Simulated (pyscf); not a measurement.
Thermochemistry of product channels of `[O]=[Hf]=[O]` + `[H][H]` on the singlet surface, in eV, from ωB97M-D3(BJ)/def2-TZVP energies (ideal gas, 1 atm, RRHO with modes under 100 cm⁻¹ raised to 100, one conformer, R ln 2 for rigid chiral ones). PySCF, gas phase, ωB97X-D3(BJ)/def2-SVP geometries.

```json
[
 {"products": "`[OH][Hf][OH]` [singlet]", "ΔE": "(withheld)", "ΔH(298 K)": "-2.26", "ΔG(900 K)": "-1.25", "ΔG(1200 K)": "(withheld)"},
 {"products": "`[O]=[HfH][OH]`", "ΔE": "-2.48", "ΔH(298 K)": "-2.36", "ΔG(900 K)": "-1.43", "ΔG(1200 K)": "-1.13"}
]
```

Some entries are withheld; supply them.


- `[OH][Hf][OH]` [singlet], ΔE: -2.51
- `[OH][Hf][OH]` [singlet], ΔG(1200 K): -0.92

These are energies of the channels, which say nothing of barriers. The other spin state of HO–Hf–OH [singlet] is not in these data. Elements past Kr carry the def2 core potentials, without spin-orbit coupling.
